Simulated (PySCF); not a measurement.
Isomers of C5H8, mass 68.063 u with the commonest isotopes. Method: PBE0/pcSseg-1 in PySCF (dipole) on a GFN2-xTB geometry, gas phase. One conformer each, none proved a minimum here; rigid rotors.

Task: Order these by rotational constant B, largest first.
A. `[CH2:1]=[CH:2][CH:3]1[CH2:4][CH2:5]1` with C1–C2–C3–C4 -145°
B. `[CH2:1]=[CH:2]/[CH:3]=[CH:4]/[CH3:5]` with C1–C2–C3–C4 180°
C. `[CH3:1][CH2:2][CH:3]1[CH:4]=[CH:5]1` with C1–C2–C3–C4 86°
D. `[CH:1]1=[CH:2][CH2:3][CH2:4][CH2:5]1` with C1–C2–C3–C4 -11°, C2–C3–C4–C5 17°, C3–C4–C5–C1 -17°, C2–C1–C5–C4 11° (cyclopentene)
E. 3-methyl-1,2-butadiene, `C=C=C(C)C`
F. `C#CC(C)C`
G. `[CH:1]#[C:2][CH2:3][CH2:4][CH3:5]` with C2–C3–C4–C5 180°
H. `[CH2:1]=[CH:2][CH2:3][CH:4]=[CH2:5]` with C1–C2–C3–C4 117°, C2–C3–C4–C5 117°

Result: D (7342 MHz), F (3911 MHz), E (3649 MHz), C (3262 MHz), A (3094 MHz), H (2415 MHz), G (2274 MHz), B (2194 MHz).

Task: Order these by dipole moment, largest first.
A. 3-methyl-1,2-butadiene (`C=C=C(C)C`)
B. `C#CC(C)C`
C. `[CH3:1][CH2:2][CH:3]1[CH:4]=[CH:5]1` with C1–C2–C3–C4 86°
D. `[CH2:1]=[CH:2][CH2:3][CH:4]=[CH2:5]` with C1–C2–C3–C4 117°, C2–C3–C4–C5 117°

Result: B (0.75 D), A (0.63 D), C (0.38 D), D (0.11 D).

Task: Order these by radius of gyration √(Σ m r²/M), smallest first.
A. `[CH:1]#[C:2][CH2:3][CH2:4][CH3:5]` with C2–C3–C4–C5 180°
B. `C#CC(C)C`
C. `[CH2:1]=[C:2]=[CH:3][CH2:4][CH3:5]` with C2–C3–C4–C5 -120°
D. 3-methyl-1,2-butadiene, `C=C=C(C)C`
E. `[CH2:1]=[CH:2][CH2:3][CH:4]=[CH2:5]` with C1–C2–C3–C4 117°, C2–C3–C4–C5 117°
F. `[CH:1]1=[CH:2][CH2:3][CH2:4][CH2:5]1` with C1–C2–C3–C4 -11°, C2–C3–C4–C5 17°, C3–C4–C5–C1 -17°, C2–C1–C5–C4 11°
G. `[CH2:1]=[CH:2]/[CH:3]=[CH:4]/[CH3:5]` with C1–C2–C3–C4 180°

Result: F (1.392 Å), B (1.642 Å), D (1.687 Å), E (1.811 Å), C (1.854 Å), A (1.874 Å), G (1.902 Å).

| SMILES | point group | Ia (u·Å²) | Ib (u·Å²) | Ic (u·Å²) | κ | μa (D) | μb (D) | μc (D) |
| --- | --- | --- | --- | --- | --- | --- | --- | --- |
| C#CC(C)C | Cs | 62.93 | 129.21 | 174.65 | -0.60 | 0.74 | 0.00 | 0.09 |
| C#CCCC | Cs | 21.61 | 222.23 | 234.40 | -0.99 | 0.85 | 0.09 | 0.00 |
| C=C/C=C/C | Cs | 17.54 | 230.30 | 244.73 | -0.99 | 0.66 | 0.08 | 0.00 |
| CCC1C=C1 | C1 | 36.04 | 154.95 | 171.16 | -0.94 | 0.32 | 0.05 | 0.20 |
| C=CCC=C | C2 | 25.70 | 209.28 | 211.29 | -1.00 | 0.00 | 0.11 | 0.00 |
| C=C=CCC | C1 | 28.24 | 218.07 | 221.45 | -1.00 | 0.43 | 0.00 | 0.12 |
| C1=CCCC1 | Cs | 68.33 | 68.83 | 126.76 | 0.97 | 0.00 | 0.20 | 0.06 |
| C=C=C(C)C | C2v | 59.98 | 138.50 | 188.82 | -0.66 | 0.63 | 0.00 | 0.00 |
| C=CC1CC1 | Cs | 32.99 | 163.34 | 169.88 | -0.98 | 0.53 | 0.00 | 0.05 |

Timing: 8 timed runs behind this (PBE0/pcSseg-1 NMR shielding; inputs of 13 atoms) took 6.9 to 14 s of wall time each (median 9.3 s), on one thread (processor not recorded).
